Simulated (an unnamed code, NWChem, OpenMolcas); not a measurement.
# A small benchmark: atomisation enthalpy at 298 K

6 molecules; the atomisation enthalpy at 298 K in kJ/mol, computed less measured. Shapes, held fixed at every level: PBE0-D4/def2-TZVP. Flexible molecules stand in one conformer, not always the lowest. Thermal terms are harmonic and unscaled (PBE0-D4/def2-TZVP); the spin-orbit lowering of the free atoms is taken from their spectra. Programs: unnamed code, NWChem 7.3.0, OpenMolcas 26.06. A level may come from different programs for different species; with the same settings they agree closely. Measured values: Active Thermochemical Tables, CRC Handbook of Chemistry and Physics.

Levels: A = HF/3-21G; B = PBE-D4/def2-TZVPP; C = M06-2X/cc-pVDZ; D = CCSD(T)/CBS estimate.

```json
{"molecule": "C2H4Cl2 (1,1-dichloroethane)", "from tabulated heats": "2676", "A": "-925", "B": "+75", "C": "-44", "D": "+3"}
{"molecule": "C2H6O (ethanol)", "from tabulated heats": "3226", "A": "-1062", "B": "+52", "C": "-63", "D": "-1"}
{"molecule": "C2H6S (dimethyl sulfide)", "from tabulated heats": "3056", "A": "-980", "B": "+49", "C": "-63", "D": "-1"}
{"molecule": "C3H5N (SMILES [C-]#[N+]CC)", "from tabulated heats": "3571", "A": "-1229", "B": "+98", "C": "-61", "D": "-19"}
{"molecule": "CH6N2 (methylhydrazine)", "from tabulated heats": "2875", "A": "-1230", "B": "+82", "C": "-72", "D": "-3"}
{"molecule": "C3H8S (2-propanethiol)", "from tabulated heats": "4248", "A": "-1304", "B": "+67", "C": "-75", "D": "-2"}
```

Which level does best on this set, which worst, and which err to one side?


```json
{"level": "HF/3-21G", "kind": "Hartree–Fock", "mean error": "-1121.7", "mean absolute error": "1121.7", "worst case": "C3H8S"}
{"level": "PBE-D4/def2-TZVPP", "kind": "GGA", "mean error": "+70.5", "mean absolute error": "70.5", "worst case": "C3H5N"}
{"level": "M06-2X/cc-pVDZ", "kind": "global hybrid", "mean error": "-63.0", "mean absolute error": "63.0", "worst case": "C3H8S"}
{"level": "CCSD(T)/CBS estimate", "kind": "coupled cluster or CI", "mean error": "-3.8", "mean absolute error": "4.8", "worst case": "C3H5N"}
```

On this set CCSD(T)/CBS estimate has the smallest mean absolute error and HF/3-21G the largest. HF/3-21G is too low in 6 of 6; PBE-D4/def2-TZVPP is too high in 6 of 6; M06-2X/cc-pVDZ is too low in 6 of 6; CCSD(T)/CBS estimate is too low in 5 of 6. Heats of the atoms come from ATcT where it has them. The levels differ in basis as well as in method. Hartree–Fock lacks correlation and underbinds. The CBS estimate extrapolates MP2 from def2-TZVPP and def2-QZVPP and adds CCSD(T) − MP2 in the triple-zeta set, cores frozen. The set is small.

Run times: wall time, on various AMD EPYC, Arm Neoverse and Intel Xeon processors (where recorded). For example: PBE-D4/def2-TZVPP single point in the unnamed code (6 runs, 8 to 12 atoms), 1.3 to 2.9 s each on 2 to 4 threads; MP2/def2-QZVPP single point in the unnamed code (6 runs, 8 to 12 atoms), 9.5 to 20 s each on 2 to 4 threads; CCSD(T)/def2-TZVPP single point in the unnamed code (6 runs, 8 to 12 atoms), 27 to 77 s each on 2 to 4 threads; PBE0-D4/def2-TZVP vibrational analysis in the unnamed code (6 runs, 8 to 12 atoms), 50 s to 2 min each on 2 to 4 threads. Each time covers all that its run computed. Some hosts were shared, and the unnamed code was a development build.
